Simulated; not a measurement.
Interaction energy ladder

The pair of NH₄⁺ (SMILES [NH4+], atoms 1–5) and CH₂O₂ (SMILES OC=O, atoms 6–10), both closed shells, in one local arrangement (a lower one may exist), relaxed at PBE0-D4/def2-TZVP:

```
10
angstrom
N 0.1905 0.2010 -1.7792
H 0.6058 1.0980 -2.0356
H 0.2286 0.0737 -0.7336
H 0.7066 -0.5501 -2.2400
H -0.7785 0.1808 -2.1004
O 0.3520 -0.1315 0.9501
C -0.5985 -0.1997 1.9484
O -0.3183 -0.3472 3.0829
H 1.2155 -0.2272 1.3867
H -1.6038 -0.0978 1.5206
```

Program: an electronic-structure code. Basis: def2-TZVPPD, with def2-QZVPPD for the basis limit. Cores are frozen in the correlated methods. B3LYP uses VWN-RPA correlation. Extrapolation: Hartree–Fock as exp(−7.88 √X), correlation as X^−2.97. Interaction energies count from these two fragments, frozen as in the pair, with the counterpoise correction; negative means bound.

(1) What is the interaction energy by CCSD(T) at an estimated basis limit (MP2 extrapolated from triple and quadruple zeta, plus CCSD(T) − MP2 in triple zeta)? (An estimate is asked for; the value comes from the calculation.)

(2) Which atoms make the shortest contact between the fragments?

T1 diagnostic: at most 0.017.

## Answers

(1) Computed: -46.9 kJ/mol. Hartree–Fock alone gives -32.9 kJ/mol at the basis limit. It counts from the two fragments frozen as in the pair.

The same quantity by other methods in triple zeta, and each one's difference from that estimate:
| method | E_int (kJ/mol) | difference |
| --- | --- | --- |
| PBE-D4 | -49.9 | -3.0 |
| revPBE-D4 | -45.9 | 1.0 |
| BLYP-D4 | -47.8 | -0.9 |
| r2SCAN-D4 | -46.5 | 0.4 |
| B97M-V | -46.0 | 0.8 |
| PBE0-D4 | -48.5 | -1.6 |
| B3LYP-D4 | -47.9 | -1.1 |
| HSE06-D4 | -48.4 | -1.5 |
| wB97X-V | -45.0 | 1.8 |
| wB97M-V | -45.6 | 1.3 |
| B2PLYP | -45.0 | 1.9 |
| HF | -32.5 | 14.3 |
| MP2 | -45.8 | 1.1 |
| CCSD | -43.1 | 3.8 |
| CCSD(T) | -44.8 | 2.1 |
Differences are method less estimate.

(2) H3 and O6, 1.70 Å apart.

Energy to bend the free fragments (PBE0-D4 minima) into their shapes in the pair, CCSD(T)/def2-TZVPPD: NH₄⁺ 2.0 kJ/mol; CH₂O₂ 4.1 kJ/mol. This must be added to the interaction energy to get the binding energy from relaxed fragments.

Basis-set superposition shift (counterpoise-corrected less uncorrected): CCSD(T) 2.6; MP2 2.6; HF 0.1; PBE0-D4 0.2; wB97M-V 0.2 kJ/mol.

For scale, one of the runs: CCSD(T)/def2-TZVPPD, 256 basis functions, launched by `dft run in.yaml --threads 4 --pin off --events-out ev --progress --plain --max-ram 9574MiB`. Time: 61 s of wall clock on 4 CPU threads of an Intel Xeon Platinum 8375C; the host was shared. Peak host memory: 6.1 GiB.
